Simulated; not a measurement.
System: cubic perovskite KNbO3 (cubic high-temperature phase). Method: PBEsol (PAW).

Settings: plane-wave cutoff 520 eV, 6×6×6 k mesh, no spin polarisation, scalar-relativistic PAW data made under PBE.

Computed at the level's own relaxed cell.

Elastic tensor (GPa, Voigt notation, ions relaxed):

```
  417.9    76.5    76.5     0.0     0.0     0.0
   76.5   417.9    76.5     0.0     0.0     0.0
   76.5    76.5   417.9     0.0     0.0     0.0
    0.0     0.0     0.0    94.2     0.0     0.0
    0.0     0.0     0.0     0.0    94.2     0.0
    0.0     0.0     0.0     0.0     0.0    94.2
```

Worked from these constants: the tetragonal shear constant is C′ = (C11 − C12)/2 = 170.7 GPa against C44 = 94.2 GPa, so the C44 shear is the softer. The Zener ratio C44/C′ is 0.55 (1 for an isotropic solid), and the Cauchy pressure C12 − C44 is -17.7 GPa. With C11 + 2C12 = 570.9 GPa all three Born conditions hold; they don't test modes at the zone boundary.

Note: the relaxation could not lower the start's symmetry, so the cell can be a saddle point above a distorted one.

Static lattice: no zero-point or thermal effects.
